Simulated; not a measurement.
## How the smallest direct gap on the k points sampled of skutterudite CoSb3 moves with the method

No measured value is used here.

Task: Put these levels in order of the smallest direct gap on the k points sampled that they give for skutterudite CoSb3, smallest first: HSE06+SOC, LDA+SOC, PBE0, r²SCAN.

Result: LDA+SOC (0.11 eV), r²SCAN (0.48 eV), HSE06+SOC (0.69 eV), PBE0 (1.39 eV)

Computed values are for a static lattice. Spin–orbit coupling is included only where a level's name says +SOC; with heavier elements it mostly lowers gaps and can invert bands. The crystal itself was run without spin with PBE0, r²SCAN. Values are at the measured cell. Cutoffs and k meshes differ between the levels. The program's density-functional and Hartree–Fock values are scalar-relativistic unless marked +SOC, with PAW data made under PBE.
